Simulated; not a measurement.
Species: sulfur dioxide, SO₂, charge 0, multiplicity 1. SMILES: O=[S+][O-]
Geometry: optimised at B3LYP-D3(BJ)/def2-TZVP.

Computed values are from the program. Cores are frozen in the correlated levels unless marked. Open shells are spin-unrestricted. No spin-orbit coupling. No relativistic terms. CBS(X,Y): correlation extrapolated as X^-3; Hartree-Fock from the larger set. The bracket is a focal-point correction in the basis named.

The atomisation energy De comes out as 1079.7 kJ/mol at CCSD(T)/CBS(aug-cc-pV(T+d)Z,aug-cc-pV(Q+d)Z) and the vertical electron affinity (to the doublet; negative means unbound) comes out as 0.84 eV at RI-MP2/CBS(aug-cc-pV(T+d)Z,aug-cc-pV(Q+d)Z)+[CCSD(T)-MP2]/aug-cc-pV(T+d)Z. The total energy is -548.0938 Eh at CCSD(T)/CBS(aug-cc-pV(T+d)Z,aug-cc-pV(Q+d)Z) and the dipole moment is 1.69 D at CCSD(T)/aug-cc-pV(D+d)Z. The T1 diagnostic is 0.021 at CCSD/aug-cc-pV(Q+d)Z. The measured enthalpy of formation, 298 K is -296.8 kJ/mol (CRC Handbook, as tabulated in the package chemicals; older table, unchecked). The measured dipole moment is 1.63 D (NIST CCCBDB, as tabulated in the package chemicals; older table, unchecked).

The Hartree-Fock reference is unstable (checked in the largest basis), which strains HF and MP2.
